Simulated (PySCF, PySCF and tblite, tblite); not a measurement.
# C3H7NO: a scan of pseudorotation

How do energy and shieldings of C3H7NO (`C1COCN1`) change along pseudorotation?

Computed with tblite 0.8.0 (tight binding) and PySCF 2.14.0 (DFT, with response routines of our own); each step states its level. Atoms count from 0 throughout.

## 1. The molecule as given

12 atoms, charge 0, multiplicity 1; geometry from: force field or distance geometry start.

Bonds of the start (Å): C0–C1 1.51, C0–H5 1.10, C0–H6 1.10, C0–N4 1.46, C1–H7 1.08, C1–H8 1.10, C1–O2 1.45, C3–H10 1.09, C3–H9 1.10, C3–N4 1.46, N4–H11 1.01, O2–C3 1.42.

## 2. GFN2-xTB relaxation, start minimum

What the job is given:

```
{"job": {"xc": "GFN2-xTB", "basis": "xTB", "kind": "relax"}, "charge": 0, "multiplicity": 1}
C     -0.558000     0.873600    -0.190500
C     -1.037900    -0.555900    -0.094100
O      0.164200    -1.360000    -0.169900
C      1.253700    -0.447800    -0.070800
N      0.761400     0.828200     0.428800
H     -0.480600     1.180700    -1.241300
H     -1.238800     1.579500     0.309800
H     -1.718200    -0.835300    -0.879700
H     -1.496600    -0.767100     0.885600
H      1.999900    -0.879700     0.617800
H      1.710200    -0.347300    -1.053100
H      0.641900     0.730400     1.431400
```

Launch:

```console
$ OMP_NUM_THREADS=1 python ens_run.py task.json out
```

The driver reads the study from task.json and runs its stages one after another.

Log:

```text
step      E/eV     max force
  0    -461.67760    1.178
  1    -461.71742    0.301
  2    -461.72316    0.196
  3    -461.72955    0.240
  4    -461.73532    0.257
  5    -461.73881    0.161
  6    -461.74051    0.125
  7    -461.74178    0.098
  8    -461.74282    0.110
  9    -461.74355    0.070
 10    -461.74408    0.078
 11    -461.74469    0.078
 12    -461.74549    0.101
 13    -461.74632    0.097
 14    -461.74707    0.077
 15    -461.74782    0.090
 16    -461.74876    0.095
 17    -461.74991    0.122
 18    -461.75114    0.114
 19    -461.75235    0.096
 20    -461.75373    0.106
 21    -461.75552    0.139
 22    -461.75752    0.151
 23    -461.75941    0.110
 24    -461.76084    0.111
 25    -461.76200    0.096
 26    -461.76336    0.138
 27    -461.76479    0.129
 28    -461.76589    0.178
 29    -461.76671    0.069
 30    -461.76713    0.055
 31    -461.76745    0.052
 32    -461.76766    0.036
 33    -461.76779    0.033
 34    -461.76789    0.027
 35    -461.76794    0.018
 36    -461.76796    0.011
 37    -461.76797    0.008
 38    -461.76798    0.010
 39    -461.76800    0.011
 40    -461.76801    0.010
 41    -461.76803    0.011
 42    -461.76804    0.012
 43    -461.76806    0.012
 44    -461.76809    0.013
 45    -461.76811    0.011
 46    -461.76813    0.010
 47    -461.76814    0.007
 48    -461.76815    0.006
 49    -461.76815    0.005
 50    -461.76816    0.004
 51    -461.76816    0.005
 52    -461.76816    0.003
```

Gain 0.091 eV; displacement 0.20 Å root mean square.

## 3. Relaxed scan, pseudorotation

What the job is given:

```
{"job": {"xc": "GFN2-xTB", "basis": "xTB", "coordinate": [["phase", [0, 1, 2, 3, 4], 1]], "kind": "drive"}, "charge": 0, "multiplicity": 1}
C     -0.563719     0.881956    -0.132849
C     -1.034866    -0.597568    -0.111657
O      0.134274    -1.354164     0.145850
C      1.234405    -0.476558    -0.040266
N      0.802704     0.836346     0.367916
H     -0.537546     1.255413    -1.159854
H     -1.189188     1.537966     0.468534
H     -1.476431    -0.892871    -1.070054
H     -1.751650    -0.798948     0.689383
H      2.078571    -0.846897     0.541250
H      1.506873    -0.435752    -1.107149
H      0.797770     0.890392     1.382870
```

Log:

```text
point  coordinate     E/eV
  0     36.000     -461.76792
  1     53.900     -461.75987
  2     71.800     -461.74264
  3     89.800     -461.71767
  4    107.800     -461.68726
  5    125.800     -461.65749
  6    143.900     -461.63504
  7    162.000     -461.62285
  8    180.000     -461.61905
  9    198.000     -461.61955
 10    216.000     -461.62189
 11    234.000     -461.62393
 12    252.000     -461.62504
 13    270.000     -461.62789
 14    288.100     -461.63652
 15    306.100     -461.65302
 16    324.200     -461.67786
 17    342.200     -461.70902
 18    360.200     -461.74088
 19    378.100     -461.76268
```

The highest point is number 8, 3.4 kcal/mol above the first.

## 4. Shieldings, coordinate held at 0.2: PBE0/pcSseg-1

What the job is given:

```
{"job": {"kind": "nmr", "xc": "PBE0", "basis": "pcSseg-1", "every": 2, "pop": false}, "charge": 0, "multiplicity": 1}
C     -0.650902     0.855262    -0.077495
C     -0.979827    -0.659716    -0.154749
O      0.166646    -1.304051     0.353316
C      1.236014    -0.454126    -0.004081
N      0.784118     0.905721     0.208194
H     -0.841893     1.339339    -1.038947
H     -1.228029     1.364882     0.693477
H     -1.157735    -0.963205    -1.194630
H     -1.832865    -0.948943     0.459057
H      2.109900    -0.709030     0.594984
H      1.470432    -0.575414    -1.075233
H      0.931965     1.164138     1.178678
```

Log:

```text
coarse grid: 9752 points
cycle   1  E = -248.0716925695  dE =  6.837e-01  |g| = 5.532e-01  |ddm| = 2.941e+00
cycle   2  E = -248.0227966704  dE =  4.890e-02  |g| = 7.734e-01  |ddm| = 9.732e-01
cycle   3  E = -248.1282582956  dE = -1.055e-01  |g| = 7.507e-02  |ddm| = 6.068e-01
cycle   4  E = -248.1291199556  dE = -8.617e-04  |g| = 3.253e-02  |ddm| = 7.080e-02
cycle   5  E = -248.1293266945  dE = -2.067e-04  |g| = 7.922e-03  |ddm| = 2.822e-02
cycle   6  E = -248.1293385305  dE = -1.184e-05  |g| = 1.736e-03  |ddm| = 6.312e-03
cycle   7  E = -248.1293391688  dE = -6.383e-07  |g| = 3.291e-04  |ddm| = 1.407e-03
final grid: 93432 points
cycle   8  E = -248.1685653897  dE = -1.993e-05  |g| = 1.134e-02  |ddm| = 2.127e-02
cycle   9  E = -248.1685397474  dE =  2.564e-05  |g| = 1.652e-02  |ddm| = 1.629e-02
cycle  10  E = -248.1685899540  dE = -5.021e-05  |g| = 1.311e-03  |ddm| = 1.008e-02
cycle  11  E = -248.1685903189  dE = -3.649e-07  |g| = 1.647e-04  |ddm| = 1.149e-03
cycle  12  E = -248.1685903239  dE = -5.010e-09  |g| = 3.489e-05  |ddm| = 1.305e-04
cycle  13  E = -248.1685903241  dE = -1.730e-10  |g| = 2.053e-05  |ddm| = 4.176e-05
converged SCF energy = -248.1685903241

GIAO shielding tensors (ppm)
atom      isotropic    diamagn.    paramagn.     s11        s22        s33       span
  0 C      138.868     246.766    -107.897    101.995    143.193    171.418     69.423
  1 C      119.375     246.330    -126.955     82.922    106.871    168.332     85.410
  2 O      249.926     397.026    -147.101    165.501    247.900    336.376    170.875
  3 C      100.633     243.863    -143.230     55.033    105.077    141.789     86.756
  4 N      206.790     320.600    -113.810    151.591    217.643    251.137     99.545
  5 H       28.641      29.531      -0.890     23.555     26.788     35.582     12.028
  6 H       28.710      30.122      -1.412     24.236     26.758     35.136     10.901
  7 H       28.256      29.679      -1.423     23.138     26.786     34.842     11.704
  8 H       27.727      29.338      -1.611     23.806     25.940     33.435      9.629
  9 H       26.937      28.748      -1.811     22.491     25.573     32.748     10.258
 10 H       27.675      29.167      -1.491     21.612     26.814     34.599     12.988
 11 H       30.330      32.913      -2.582     21.645     28.304     41.042     19.398
```

Wall time 6.4 s (1 thread of AMD EPYC 7B13, shared host); peak memory 0.52 GiB.

In short: HOMO -6.97 eV, LUMO 1.24 eV; dipole 1.10 D.

## 5. Shieldings, coordinate held at 71.8: PBE0/pcSseg-1

What the job is given:

```
{"job": {"kind": "nmr", "xc": "PBE0", "basis": "pcSseg-1", "every": 2, "pop": false}, "charge": 0, "multiplicity": 1}
C     -0.568870     0.875174    -0.179470
C     -1.043307    -0.587423    -0.104188
O      0.146809    -1.347649    -0.200367
C      1.255633    -0.456921    -0.054095
N      0.765630     0.820404     0.397676
H     -0.475756     1.189002    -1.222386
H     -1.212243     1.570364     0.354620
H     -1.712995    -0.866629    -0.920388
H     -1.536874    -0.796645     0.855283
H      1.982317    -0.891584     0.636360
H      1.727512    -0.329533    -1.040380
H      0.695738     0.826304     1.411755
```

Log:

```text
coarse grid: 9752 points
cycle   1  E = -248.0688348933  dE =  6.837e-01  |g| = 5.666e-01  |ddm| = 2.927e+00
cycle   2  E = -248.0166162196  dE =  5.222e-02  |g| = 7.950e-01  |ddm| = 1.032e+00
cycle   3  E = -248.1282794551  dE = -1.117e-01  |g| = 7.331e-02  |ddm| = 6.436e-01
cycle   4  E = -248.1290991263  dE = -8.197e-04  |g| = 3.196e-02  |ddm| = 6.785e-02
cycle   5  E = -248.1292979579  dE = -1.988e-04  |g| = 8.179e-03  |ddm| = 2.847e-02
cycle   6  E = -248.1293106500  dE = -1.269e-05  |g| = 1.728e-03  |ddm| = 6.625e-03
cycle   7  E = -248.1293112877  dE = -6.377e-07  |g| = 3.208e-04  |ddm| = 1.435e-03
final grid: 93432 points
cycle   8  E = -248.1689049437  dE = -1.962e-05  |g| = 1.153e-02  |ddm| = 2.119e-02
cycle   9  E = -248.1688783429  dE =  2.660e-05  |g| = 1.682e-02  |ddm| = 1.728e-02
cycle  10  E = -248.1689304528  dE = -5.211e-05  |g| = 1.297e-03  |ddm| = 1.053e-02
cycle  11  E = -248.1689308125  dE = -3.596e-07  |g| = 1.777e-04  |ddm| = 1.155e-03
cycle  12  E = -248.1689308184  dE = -5.917e-09  |g| = 3.200e-05  |ddm| = 1.437e-04
cycle  13  E = -248.1689308185  dE = -1.277e-10  |g| = 1.998e-05  |ddm| = 3.775e-05
converged SCF energy = -248.1689308185

GIAO shielding tensors (ppm)
atom      isotropic    diamagn.    paramagn.     s11        s22        s33       span
  0 C      135.583     247.844    -112.261     99.461    141.320    165.967     66.506
  1 C      117.987     245.546    -127.560     87.864    108.278    157.818     69.954
  2 O      276.520     397.510    -120.990    163.345    276.179    390.035    226.690
  3 C       99.243     242.657    -143.415     52.650    103.772    141.306     88.656
  4 N      202.186     320.707    -118.521    164.439    213.148    228.973     64.534
  5 H       28.783      29.971      -1.188     23.256     27.064     36.029     12.773
  6 H       28.561      29.851      -1.290     24.736     26.360     34.588      9.852
  7 H       27.741      29.212      -1.471     23.899     26.070     33.254      9.355
  8 H       28.321      30.006      -1.685     23.211     26.429     35.321     12.109
  9 H       26.787      28.643      -1.856     22.282     25.798     32.280      9.998
 10 H       27.095      28.894      -1.799     21.244     26.170     33.872     12.628
 11 H       30.242      32.962      -2.720     22.248     27.910     40.567     18.320
```

Run time: 6.2 s. Hardware: 1 thread of AMD EPYC 7B13, shared host; peak memory 0.54 GiB.

In short: HOMO -7.14 eV, LUMO 1.22 eV; dipole 1.55 D.

## 6. Shieldings, coordinate held at 143.9: PBE0/pcSseg-1

What the job is given:

```
{"job": {"kind": "nmr", "xc": "PBE0", "basis": "pcSseg-1", "every": 2, "pop": false}, "charge": 0, "multiplicity": 1}
C     -0.646784     0.878795    -0.135475
C     -1.013517    -0.611875    -0.176798
O      0.178134    -1.229256    -0.609675
C      1.232232    -0.511835    -0.024112
N      0.788778     0.871864     0.142458
H     -0.804269     1.332312    -1.119430
H     -1.213116     1.436971     0.609132
H     -1.801295    -0.857348    -0.886911
H     -1.293325    -0.973912     0.824749
H      1.521797    -0.964955     0.942023
H      2.085815    -0.564101    -0.709538
H      0.983646     1.194654     1.082332
```

Log:

```text
coarse grid: 9752 points
cycle   1  E = -248.0662111471  dE =  6.890e-01  |g| = 5.569e-01  |ddm| = 2.946e+00
cycle   2  E = -248.0142959350  dE =  5.192e-02  |g| = 7.838e-01  |ddm| = 1.035e+00
cycle   3  E = -248.1242577923  dE = -1.100e-01  |g| = 7.038e-02  |ddm| = 6.383e-01
cycle   4  E = -248.1249910231  dE = -7.332e-04  |g| = 3.004e-02  |ddm| = 6.266e-02
cycle   5  E = -248.1251654102  dE = -1.744e-04  |g| = 8.107e-03  |ddm| = 2.693e-02
cycle   6  E = -248.1251779613  dE = -1.255e-05  |g| = 1.562e-03  |ddm| = 6.372e-03
cycle   7  E = -248.1251784729  dE = -5.116e-07  |g| = 3.725e-04  |ddm| = 1.352e-03
final grid: 93432 points
cycle   8  E = -248.1641427190  dE = -1.961e-05  |g| = 1.134e-02  |ddm| = 2.071e-02
cycle   9  E = -248.1641187526  dE =  2.397e-05  |g| = 1.626e-02  |ddm| = 1.608e-02
cycle  10  E = -248.1641672070  dE = -4.845e-05  |g| = 1.234e-03  |ddm| = 9.807e-03
cycle  11  E = -248.1641675333  dE = -3.264e-07  |g| = 1.550e-04  |ddm| = 1.112e-03
cycle  12  E = -248.1641675379  dE = -4.568e-09  |g| = 2.657e-05  |ddm| = 1.245e-04
cycle  13  E = -248.1641675380  dE = -1.158e-10  |g| = 1.265e-05  |ddm| = 3.056e-05
converged SCF energy = -248.1641675380

GIAO shielding tensors (ppm)
atom      isotropic    diamagn.    paramagn.     s11        s22        s33       span
  0 C      138.459     245.774    -107.315    109.059    141.101    165.217     56.158
  1 C      115.914     246.422    -130.508     78.494    107.683    161.565     83.071
  2 O      269.187     395.670    -126.482    189.778    259.625    358.158    168.380
  3 C       99.606     241.522    -141.916     60.392    100.281    138.145     77.753
  4 N      222.222     321.375     -99.153    146.924    234.871    284.871    137.947
  5 H       28.576      29.262      -0.687     22.747     26.789     36.191     13.444
  6 H       28.684      29.829      -1.145     24.909     26.714     34.429      9.520
  7 H       27.561      29.023      -1.463     23.808     25.816     33.058      9.250
  8 H       28.183      29.838      -1.655     23.119     26.887     34.543     11.425
  9 H       26.935      29.217      -2.282     21.932     25.992     32.880     10.948
 10 H       26.512      28.017      -1.505     21.671     25.574     32.291     10.620
 11 H       30.925      33.054      -2.129     21.730     29.355     41.690     19.960
```

Wall time 6.2 s (1 thread of AMD EPYC 7B13, shared host); peak memory 0.54 GiB.

This run: HOMO -6.52 eV, LUMO 1.20 eV; dipole 2.10 D.

## 7. Shieldings, coordinate held at 216: PBE0/pcSseg-1

What the job is given:

```
{"job": {"kind": "nmr", "xc": "PBE0", "basis": "pcSseg-1", "every": 2, "pop": false}, "charge": 0, "multiplicity": 1}
C     -0.653185     0.814523     0.032809
C     -1.025802    -0.642401    -0.294717
O      0.202743    -1.344422    -0.406030
C      1.211518    -0.512863     0.092497
N      0.776086     0.827152    -0.235297
H     -1.158191     1.531705    -0.615274
H     -0.899875     1.044524     1.080677
H     -1.547609    -0.734776    -1.250071
H     -1.643677    -1.088117     0.494187
H      1.334152    -0.674228     1.187874
H      2.148567    -0.758592    -0.414171
H      1.274616     1.542037     0.279641
```

Log:

```text
coarse grid: 9752 points
cycle   1  E = -248.0636902739  dE =  7.043e-01  |g| = 5.631e-01  |ddm| = 2.945e+00
cycle   2  E = -248.0102132300  dE =  5.348e-02  |g| = 7.938e-01  |ddm| = 1.046e+00
cycle   3  E = -248.1232665429  dE = -1.131e-01  |g| = 6.572e-02  |ddm| = 6.487e-01
cycle   4  E = -248.1238927529  dE = -6.262e-04  |g| = 2.848e-02  |ddm| = 5.634e-02
cycle   5  E = -248.1240508500  dE = -1.581e-04  |g| = 8.076e-03  |ddm| = 2.647e-02
cycle   6  E = -248.1240633870  dE = -1.254e-05  |g| = 1.443e-03  |ddm| = 6.214e-03
cycle   7  E = -248.1240638056  dE = -4.186e-07  |g| = 3.871e-04  |ddm| = 1.177e-03
final grid: 93432 points
cycle   8  E = -248.1632251723  dE = -1.813e-05  |g| = 1.106e-02  |ddm| = 1.939e-02
cycle   9  E = -248.1632022909  dE =  2.288e-05  |g| = 1.586e-02  |ddm| = 1.604e-02
cycle  10  E = -248.1632485444  dE = -4.625e-05  |g| = 1.114e-03  |ddm| = 9.613e-03
cycle  11  E = -248.1632488083  dE = -2.639e-07  |g| = 1.645e-04  |ddm| = 1.021e-03
cycle  12  E = -248.1632488135  dE = -5.177e-09  |g| = 2.305e-05  |ddm| = 1.326e-04
cycle  13  E = -248.1632488135  dE = -9.345e-11  |g| = 7.931e-06  |ddm| = 2.561e-05
converged SCF energy = -248.1632488135

GIAO shielding tensors (ppm)
atom      isotropic    diamagn.    paramagn.     s11        s22        s33       span
  0 C      140.088     247.215    -107.128    117.576    130.663    172.023     54.446
  1 C      117.639     244.087    -126.448     78.331    105.155    169.430     91.099
  2 O      284.018     395.002    -110.984    197.701    283.964    370.388    172.687
  3 C      101.171     242.599    -141.428     69.715    103.631    130.166     60.451
  4 N      208.216     320.183    -111.967    148.107    203.045    273.495    125.388
  5 H       28.424      29.272      -0.848     24.468     25.890     34.914     10.446
  6 H       28.729      30.291      -1.563     23.789     26.891     35.506     11.717
  7 H       27.485      28.716      -1.231     22.887     25.830     33.737     10.850
  8 H       27.724      28.908      -1.184     23.534     26.258     33.379      9.845
  9 H       27.145      29.332      -2.187     21.851     26.200     33.382     11.531
 10 H       26.686      28.066      -1.380     22.708     24.926     32.424      9.716
 11 H       31.107      32.125      -1.018     22.716     28.880     41.726     19.011
```

It took 6.2 s on 1 thread of AMD EPYC 7B13, shared host; peak memory 0.54 GiB.

This run: HOMO -6.58 eV, LUMO 1.29 eV; dipole 2.21 D.

## 8. Shieldings, coordinate held at 288.1: PBE0/pcSseg-1

What the job is given:

```
{"job": {"kind": "nmr", "xc": "PBE0", "basis": "pcSseg-1", "every": 2, "pop": false}, "charge": 0, "multiplicity": 1}
C     -0.698121     0.814572     0.072255
C     -1.022316    -0.634259    -0.283070
O      0.090830    -1.357445     0.200910
C      1.215899    -0.516529     0.098942
N      0.735435     0.831836    -0.177044
H     -1.199500     1.533793    -0.575674
H     -0.964006     1.020125     1.119872
H     -1.106257    -0.749800    -1.371933
H     -1.916523    -1.024008     0.202243
H      1.788468    -0.606162     1.035160
H      1.857726    -0.837787    -0.738199
H      1.220117     1.530249     0.371859
```

Log:

```text
coarse grid: 9752 points
cycle   1  E = -248.0662949369  dE =  6.981e-01  |g| = 5.545e-01  |ddm| = 2.945e+00
cycle   2  E = -248.0183857498  dE =  4.791e-02  |g| = 7.698e-01  |ddm| = 9.790e-01
cycle   3  E = -248.1236587143  dE = -1.053e-01  |g| = 6.874e-02  |ddm| = 6.041e-01
cycle   4  E = -248.1243542720  dE = -6.956e-04  |g| = 2.972e-02  |ddm| = 6.090e-02
cycle   5  E = -248.1245265939  dE = -1.723e-04  |g| = 7.822e-03  |ddm| = 2.665e-02
cycle   6  E = -248.1245382474  dE = -1.165e-05  |g| = 1.419e-03  |ddm| = 5.922e-03
cycle   7  E = -248.1245386548  dE = -4.073e-07  |g| = 3.629e-04  |ddm| = 1.153e-03
final grid: 93432 points
cycle   8  E = -248.1637627246  dE = -1.851e-05  |g| = 1.101e-02  |ddm| = 1.921e-02
cycle   9  E = -248.1637398931  dE =  2.283e-05  |g| = 1.582e-02  |ddm| = 1.601e-02
cycle  10  E = -248.1637858725  dE = -4.598e-05  |g| = 1.162e-03  |ddm| = 9.700e-03
cycle  11  E = -248.1637861598  dE = -2.873e-07  |g| = 1.707e-04  |ddm| = 1.049e-03
cycle  12  E = -248.1637861653  dE = -5.558e-09  |g| = 2.460e-05  |ddm| = 1.421e-04
cycle  13  E = -248.1637861654  dE = -1.050e-10  |g| = 9.151e-06  |ddm| = 2.695e-05
converged SCF energy = -248.1637861654

GIAO shielding tensors (ppm)
atom      isotropic    diamagn.    paramagn.     s11        s22        s33       span
  0 C      137.536     246.628    -109.091    116.035    134.105    162.469     46.434
  1 C      115.869     245.144    -129.275     77.118    107.696    162.793     85.675
  2 O      281.206     395.568    -114.361    198.303    271.574    373.742    175.440
  3 C      100.547     240.588    -140.041     68.276     99.557    133.809     65.533
  4 N      217.115     320.764    -103.649    143.391    217.709    290.245    146.854
  5 H       28.565      29.275      -0.710     24.270     26.391     35.034     10.764
  6 H       28.621      30.156      -1.535     23.726     26.472     35.665     11.939
  7 H       27.778      29.318      -1.540     22.812     26.028     34.494     11.683
  8 H       27.547      28.738      -1.191     23.686     25.926     33.029      9.343
  9 H       26.729      28.800      -2.070     22.326     25.595     32.268      9.942
 10 H       26.661      28.175      -1.514     21.768     25.545     32.670     10.902
 11 H       30.983      32.445      -1.462     21.916     29.271     41.761     19.845
```

Wall time 6.2 s (1 thread of AMD EPYC 7B13, shared host); peak memory 0.54 GiB.

In short: HOMO -6.43 eV, LUMO 1.32 eV; dipole 1.66 D.

(Part 1 of 4 ends here.)
